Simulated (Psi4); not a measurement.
# One shape, several levels: CH4N (SMILES C[NH])

Wanted: a comparison of 3 runs (U-wB97X/def2-TZVP, UCAM-B3LYP/def2-TZVP, UM06-2X/def2-TZVP) of CH4N. 

Program for the calculation: Psi4 1.11.

**1. Starting point**

CH4N has 6 atoms, charge 0, and is taken as a doublet. As SMILES, `C[NH]`. The C1–H3 distance was set to 1.982 Å, away from the relaxed value. At this shape a bond of the SMILES string is far longer than usual.

Bond lengths: C1–N2 1.430 Å, C1–H4 1.091 Å, C1–H5 1.101 Å, N2–H6 1.025 Å. Angles: C1–N2–H6 106.9°, N2–C1–H4 110.8°, N2–C1–H5 111.7°, H4–C1–H5 108.6°.

**2. The energy at U-wB97X/def2-TZVP (run 1)**

The input, ch4n.json:

```json
{
  "schema_name": "qcschema_input",
  "schema_version": 1,
  "molecule": {
    "schema_name": "qcschema_molecule",
    "schema_version": 2,
    "symbols": ["C", "N", "H", "H", "H", "H"],
    "geometry": [0.17246208, -1.49430093, 0.86487662, -0.23590774, -0.17829566, 3.18867284, -0.50512379, 0.70581271, -2.09003709, -1.04603333, -3.15348047, 0.73939881, 2.15100533, -2.10619425, 0.66664435, 0.96935958, 1.33726469, 3.19679866],
    "molecular_charge": 0,
    "molecular_multiplicity": 2,
    "fix_symmetry": "c1"
  },
  "driver": "energy",
  "model": {
    "method": "wb97x",
    "basis": "def2-TZVP"
  },
  "keywords": {
    "reference": "uks",
    "puream": true,
    "e_convergence": 1e-09,
    "d_convergence": 1e-08,
    "scf_type": "pk",
    "dft_radial_points": 99,
    "dft_spherical_points": 590,
    "maxiter": 100
  }
}
```

Launch:

```bash
$ psi4 --qcschema ch4n.json -n 1 --memory 1600MB
```

stdout:

```text
[...]
  Running in c1 symmetry.
[...]
  Nuclear repulsion =   34.304649241531010
[...]
  Multiplicity = 2
[...]
  Nalpha       = 9
  Nbeta        = 8
[...]
    Number of basis functions: 86
[...]
   @UKS iter   1:   -94.81314637533286   -5.70923e-01   7.43064e-03 DIIS/ADIIS
[...]
   @UKS iter  19:   -95.09085458427001   -2.35900e-12   3.63995e-09 DIIS
[...]
   @S^2 Observed:                9.160894897E-01
[...]
    Orbital Energies [Eh]
    ---------------------
    Alpha Occupied:
       1A    -14.426164     2A    -10.330229     3A     -1.018015
       4A     -0.763158     5A     -0.589893     6A     -0.529441
       7A     -0.486048     8A     -0.403861     9A     -0.375871
    Alpha Virtual:
      10A      0.033158    11A      0.132582    12A      0.165022
      13A      0.202500    14A      0.230378    15A      0.302866
      16A      0.329576    17A      0.354075    18A      0.385785
      19A      0.433365    20A      0.473103    21A      0.485640
      22A      0.485989    23A      0.552899    24A      0.569300
      25A      0.591487    26A      0.669228    27A      0.778260
[...]
  @UKS Final Energy:   -95.09085458427001
   => Energetics <=
    Nuclear Repulsion Energy =             34.3046492415310098
    One-Electron Energy =                -195.2740237093832434
    Two-Electron Energy =                  75.2008626524580279
    DFT Exchange-Correlation Energy =      -9.3223427688758171
    Empirical Dispersion Energy =           0.0000000000000000
    VV10 Nonlocal Energy =                  0.0000000000000000
    Total Energy =                        -95.0908545842700050
[...]
 Multipole Moments:
 ------------------------------------------------------------------------------------
     Multipole            Electronic (a.u.)      Nuclear  (a.u.)        Total (a.u.)
 ------------------------------------------------------------------------------------
 L = 1.  Multiply by 2.5417464519 to convert [e a0] to [Debye]
 Dipole X            :         -0.1709491            0.7558791            0.5849301
 Dipole Y            :         -0.0472152           -0.0327864           -0.0800015
 Dipole Z            :          2.2459397           -2.5584789           -0.3125392
 Magnitude           :                                                    0.6680001
[...]
```

The result, in JSON:

```text
{
 "driver": "energy",
 "model": {
  "method": "wb97x",
  "basis": "def2-TZVP"
 },
 "success": true,
 "return_result": -95.09085458427,
 "properties": {
  "calcinfo_nbasis": 86,
  "calcinfo_nmo": 86,
  "calcinfo_nalpha": 9,
  "calcinfo_nbeta": 8,
  "calcinfo_natom": 6,
  "nuclear_repulsion_energy": 34.30464924153101,
  "return_energy": -95.09085458427,
  "scf_one_electron_energy": -195.27402370938324,
  "scf_two_electron_energy": 75.20086265245803,
  "scf_xc_energy": -9.322342768875817,
  "scf_dipole_moment": [0.5849300660900035, -0.08000154640246682, -0.31253916268537285],
  "scf_total_energy": -95.09085458427,
  "scf_iterations": 19
 }
}
```

Wall time 26 s (1 thread of Intel Xeon 6975P-C (Granite Rapids), shared host); peak memory 0.78 GiB.

**3. A single-point energy at UCAM-B3LYP/def2-TZVP (run 2)**

The input, ch4n.xyz:

```xyz
6
CH4N
C      0.091263    -0.790750     0.457673
N     -0.124837    -0.094350     1.687373
H     -0.267300     0.373500    -1.106000
H     -0.553537    -1.668750     0.391273
H      1.138263    -1.114550     0.352773
H      0.512963     0.707650     1.691673
```

The input, run.py:

```python
import psi4

psi4.set_memory('1600 MB')
psi4.set_num_threads(1)
psi4.set_output_file('output.dat', False)

with open('ch4n.xyz') as f:
    atoms = ''.join(f.readlines()[2:])
molecule = psi4.geometry('0 2\n' + atoms + 'symmetry c1\nno_reorient\nno_com')

psi4.set_options({
    'reference': 'uks',
    'puream': True,
    'e_convergence': 1e-09,
    'd_convergence': 1e-08,
    'scf_type': 'pk',
    'dft_radial_points': 99,
    'dft_spherical_points': 590,
    'maxiter': 100,
})

result = psi4.energy('cam-b3lyp/def2-TZVP')
print('E =', round(result, 9))
```

Launch:

```bash
$ python run.py
```

output.dat:

```text
[...]
  Running in c1 symmetry.
[...]
  Nuclear repulsion =   34.304649237027739
[...]
  Multiplicity = 2
[...]
  Nalpha       = 9
  Nbeta        = 8
[...]
    Number of basis functions: 86
[...]
   @UKS iter   1:   -94.72920377775080   -4.22918e-01   8.47514e-03 ADIIS/DIIS
[...]
   @UKS iter  18:   -95.07513444254737   -3.06954e-12   5.05012e-09 DIIS
[...]
   @S^2 Observed:                9.105869181E-01
[...]
    Orbital Energies [Eh]
    ---------------------
    Alpha Occupied:
       1A    -14.422663     2A    -10.315703     3A     -0.969432
       4A     -0.717264     5A     -0.548025     6A     -0.489048
       7A     -0.445558     8A     -0.364321     9A     -0.340887
    Alpha Virtual:
      10A     -0.010256    11A      0.083870    12A      0.115205
      13A      0.153196    14A      0.185308    15A      0.259533
      16A      0.284312    17A      0.305295    18A      0.341729
      19A      0.388663    20A      0.428806    21A      0.435331
      22A      0.439378    23A      0.505959    24A      0.523197
      25A      0.544803    26A      0.624245    27A      0.736850
[...]
  @UKS Final Energy:   -95.07513444254737
   => Energetics <=
    Nuclear Repulsion Energy =             34.3046492370277392
    One-Electron Energy =                -195.3100976293378608
    Two-Electron Energy =                  75.7192024269910746
    DFT Exchange-Correlation Energy =      -9.7888884772283298
    Empirical Dispersion Energy =           0.0000000000000000
    VV10 Nonlocal Energy =                  0.0000000000000000
    Total Energy =                        -95.0751344425473661
[...]
 Multipole Moments:
 ------------------------------------------------------------------------------------
     Multipole            Electronic (a.u.)      Nuclear  (a.u.)        Total (a.u.)
 ------------------------------------------------------------------------------------
 L = 1.  Multiply by 2.5417464519 to convert [e a0] to [Debye]
 Dipole X            :         -0.3747667            0.9526261            0.5778593
 Dipole Y            :         13.3605895          -13.4304725           -0.0698830
 Dipole Z            :        -30.3633966           30.0227744           -0.3406222
 Magnitude           :                                                    0.6744097
[...]
```

On the terminal:

```text
E = -95.075134443
```

It took 26 s on 1 thread of Intel Xeon 6975P-C (Granite Rapids), shared host; peak memory 0.77 GiB.

**4. Energy and forces at UM06-2X/def2-TZVP (run 3)**

Edit ch4n.json of step 2 so:

```diff
@@ -10,7 +10,9 @@
     "molecular_multiplicity": 2,
-    "fix_symmetry": "c1"
+    "fix_symmetry": "c1",
+    "fix_com": true,
+    "fix_orientation": true
   },
-  "driver": "energy",
+  "driver": "gradient",
   "model": {
-    "method": "wb97x",
+    "method": "m06-2x",
     "basis": "def2-TZVP"
```

Launch:

```bash
$ psi4 --qcschema ch4n.json -n 1 --memory 1600MB
```

stdout:

```text
[...]
  Running in c1 symmetry.
[...]
  Nuclear repulsion =   34.304649241531010
[...]
  Multiplicity = 2
[...]
  Nalpha       = 9
  Nbeta        = 8
[...]
    Number of basis functions: 86
[...]
   @UKS iter   1:   -94.76044741634152   -4.21858e-01   7.73514e-03 ADIIS/DIIS
[...]
   @UKS iter  18:   -95.06802443314501   -3.59535e-12   4.26370e-09 DIIS
[...]
   @S^2 Observed:                8.817533970E-01
[...]
  @UKS Final Energy:   -95.06802443314501
   => Energetics <=
    Nuclear Repulsion Energy =             34.3046492415310098
    One-Electron Energy =                -195.2557746890292378
    Two-Electron Energy =                  72.4233948738568500
    DFT Exchange-Correlation Energy =      -6.5402938595036471
    Empirical Dispersion Energy =           0.0000000000000000
    VV10 Nonlocal Energy =                  0.0000000000000000
    Total Energy =                        -95.0680244331450126
[...]
 Multipole Moments:
 ------------------------------------------------------------------------------------
     Multipole            Electronic (a.u.)      Nuclear  (a.u.)        Total (a.u.)
 ------------------------------------------------------------------------------------
 L = 1.  Multiply by 2.5417464519 to convert [e a0] to [Debye]
 Dipole X            :         -0.3802590            0.9526261            0.5723671
 Dipole Y            :         13.3612178          -13.4304725           -0.0692547
 Dipole Z            :        -30.3926732           30.0227743           -0.3698989
 Magnitude           :                                                    0.6850004
[...]
  -Total Gradient:
     Atom            X                  Y                   Z
    ------   -----------------  -----------------  -----------------
       1        0.001913198231    -0.017651823124    -0.067371498046
       2        0.004610573460     0.016017527328     0.072272050544
       3       -0.006948738644     0.022746656636    -0.029268031828
       4        0.006698899900    -0.009102800305     0.009768962628
       5        0.001092758875    -0.018172418542     0.019386630347
       6       -0.007378330227     0.006178222573    -0.004760920597
[...]
```

The result, in JSON:

```text
{
 "driver": "gradient",
 "model": {
  "method": "m06-2x",
  "basis": "def2-TZVP"
 },
 "success": true,
 "return_result": [0.001913198230544531, -0.017651823123840248, -0.06737149804587152, 0.004610573460240686, 0.016017527328250472, 0.0722720505435146, -0.00694873864438941, 0.022746656636206578, -0.02926803182824429, 0.006698899899799944, -0.009102800304971473, 0.009768962627815432, 0.0010927588746790506, -0.018172418541685706, 0.019386630347103452, -0.007378330226688268, 0.006178222573077749, -0.004760920596976362],
 "properties": {
  "calcinfo_nbasis": 86,
  "calcinfo_nmo": 86,
  "calcinfo_nalpha": 9,
  "calcinfo_nbeta": 8,
  "calcinfo_natom": 6,
  "nuclear_repulsion_energy": 34.30464924153101,
  "return_energy": -95.06802443314501,
  "return_gradient": [0.001913198230544531, -0.017651823123840248, -0.06737149804587152, 0.004610573460240686, 0.016017527328250472, 0.0722720505435146, -0.00694873864438941, 0.022746656636206578, -0.02926803182824429, 0.006698899899799944, -0.009102800304971473, 0.009768962627815432, 0.0010927588746790506, -0.018172418541685706, 0.019386630347103452, -0.007378330226688268, 0.006178222573077749, -0.004760920596976362],
  "scf_one_electron_energy": -195.25577468902924,
  "scf_two_electron_energy": 72.42339487385685,
  "scf_xc_energy": -6.540293859503647,
  "scf_dipole_moment": [0.5723670688636866, -0.06925473876342281, -0.36989890724728625],
  "scf_total_energy": -95.06802443314501,
  "scf_total_gradient": [0.001913198230544531, -0.017651823123840248, -0.06737149804587152, 0.004610573460240686, 0.016017527328250472, 0.0722720505435146, -0.00694873864438941, 0.022746656636206578, -0.02926803182824429, 0.006698899899799944, -0.009102800304971473, 0.009768962627815432, 0.0010927588746790506, -0.018172418541685706, 0.019386630347103452, -0.007378330226688268, 0.006178222573077749, -0.004760920596976362],
  "scf_iterations": 18
 }
}
```

Run time: 46 s. Hardware: 1 thread of Intel Xeon 6975P-C (Granite Rapids), shared host; peak memory 0.99 GiB.

**5. The series**

```tsv
run	level	task	energy (Eh)	dipole moment (D)	HOMO energy (eV)	LUMO energy (eV)	wall time
1	U-wB97X/def2-TZVP	energy	-95.090855	1.70	-10.11	-1.06	26 s
2	UCAM-B3LYP/def2-TZVP	energy	-95.075134	1.71	-9.08	-1.92	26 s
3	UM06-2X/def2-TZVP	gradient	-95.068024	1.74	-8.92	-2.31	46 s
```

**6. Results**

| quantity | value |
| --- | --- |
| run 3: total energy | -95.06802 Eh |
| run 3: dipole moment | 1.74 D |
| run 3: HOMO energy (highest over α and β) | -8.92 eV |
| run 3: LUMO energy (lowest over α and β) | -2.31 eV |
| run 3: ⟨S²⟩ | 0.882 |
| run 3: largest force on an atom | 3.814 eV/Å |

In words: The dipole moment (its size) runs from 1.70 D (U-wB97X/def2-TZVP) to 1.74 D (UM06-2X/def2-TZVP). Totals of different functionals can't be ranked against each other. Spin contamination of the reference: run 1 ⟨S²⟩ = 0.92, run 2 ⟨S²⟩ = 0.91, run 3 ⟨S²⟩ = 0.88. All runs together took 98 s, the longest 46 s.
